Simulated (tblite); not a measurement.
Compound: C₄H₁₁P.
Structure used (GFN2-xTB), in Å, numbered top down from 1:
```xyz
16
C4H11P angstrom
C      2.7051    0.2344   -0.4017
C      1.3495   -0.4581   -0.3565
P      0.1488    0.4609    0.7349
C     -1.3972   -0.4542    0.2347
C     -2.6497    0.2430    0.7485
H      3.1180    0.3291    0.6004
H      3.4040   -0.3356   -1.0113
H      2.6120    1.2324   -0.8261
H      0.9352   -0.5546   -1.3640
H      1.4598   -1.4640    0.0609
H     -0.0413    1.5298   -0.1557
H     -1.3299   -1.4592    0.6630
H     -1.4332   -0.5526   -0.8540
H     -2.6158    0.3383    1.8317
H     -2.7334    1.2419    0.3245
H     -3.5395   -0.3227    0.4775
```

Computed with GFN2-xTB (tblite): harmonic, unscaled wavenumbers at the GFN2-xTB geometry, gas phase. The method is semi-empirical: single wavenumbers can be off by several per cent or more. Modes of hydrogen on phosphorus can be 10 to 20 % off. One conformer, not necessarily the lowest.

Harmonic wavenumbers (cm⁻¹): 64.3, 77.5, 142.2, 211.0, 212.5, 293.3, 307.2, 686.4, 696.5, 708.1, 739.9, 852.6, 857.9, 1002.7, 1025.3, 1027.6, 1049.8, 1064.0, 1086.1, 1220.4, 1233.6, 1254.1, 1265.4, 1411.2, 1411.7, 1449.0, 1454.9, 1496.2, 1496.8, 1500.0, 1500.7, 2227.8, 2929.6, 2935.2, 2941.7, 2947.6, 3016.7, 3017.5, 3023.1, 3024.3, 3033.7, 3035.3.

A = 12599, B = 1675, C = 1566 MHz; mass 90.060 u (most abundant isotopes); point group Cs, symmetry number 1.

Q: What is the zero-point energy?

A: Half the sum of the wavenumbers: 30466 cm⁻¹ = 87.11 kcal/mol.

Q: Give the ideal-gas entropy at 298.15 K and 1 bar in the rigid-rotor, harmonic-oscillator model (classical rotation).

A: Translation 39.43, rotation 26.68, vibration 20.19: S = 86.3 cal/(mol K).

Q: And Cp and H(298.15 K) − H(0)?

A: Cp = 28.58 cal/(mol K), of which vibrations give 20.63 (their classical limit is 42 R = 83.5); H(298.15 K) − H(0) = 5.52 kcal/mol without the zero-point energy, 3.15 from vibrations.

Q: Which modes carry the vibrational entropy at 298.15 K?

A: 64.3 cm⁻¹: 4.32; 77.5 cm⁻¹: 3.95; 142.2 cm⁻¹: 2.77; 211.0 cm⁻¹: 2.04; 212.5 cm⁻¹: 2.02; 293.3 cm⁻¹: 1.45 cal/(mol K); the other 36 give 3.63 together.

Q: Blend soft modes into free rotors: weight 1/[1 + (100 cm⁻¹/ν̃)⁴] for the oscillator and the rest for a rotor with moment μB/(μ + B), μ = h/(8π²ν), B = 10⁻⁴⁴ kg m². What vibrational entropy results?

A: 18.65 cal/(mol K) in place of 20.19, which changes −T·S at 298.15 K by +0.46 kcal/mol.

Hindered rotation and anharmonicity are outside this model. Other conformers, if any are populated, would add a mixing term that is left out.

Time and hardware: the GFN2-xTB harmonic vibrations run behind this (16 atoms in its input) needed 0.4 s of wall time on one thread of Arm Neoverse V1, with a peak memory of 0.18 GiB. The host was shared with other jobs, which can slow a run.
